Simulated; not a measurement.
Input file:

```yaml
crystal:
  periodic: [false, false, false]
  atoms:
    - {symbol: Ge, position_ang: [0.000306, 0.007370, 0.676761]}
    - {symbol: Al, position_ang: [-0.000528, -0.085587, -1.684371]}
    - {symbol: H, position_ang: [0.047436, 1.401812, -0.453577]}
    - {symbol: H, position_ang: [-0.055340, 0.358114, -3.230139]}
basis:
  gaussian: {orbitals: STO-3G}
magnetization: {spin_polarized: false, initial_magnetization: 1}
correlation: {active_space: {window: {electrons: 3, orbitals: 3}, states: [{multiplicity: 2, weights: [1, 1]}], root: 5}}
accuracy: high
```

```sh
$ dft run in.yaml --threads 1 --pin off --events-out ev --progress --plain --max-ram 2393MiB
```

Question: What does the program do with this input?

Answer: Refused. The input was made wrong on purpose (root beyond the states), so the run isn't a sound calculation of what was asked.
```
Error: the active space averages no state 5, counted from zero
```

Run time: the calculation behind this (4 atoms in its input) lasted 0.03 s of wall time on one thread of Arm Neoverse V1. The host was shared, so the time is rough. The program was a development build.
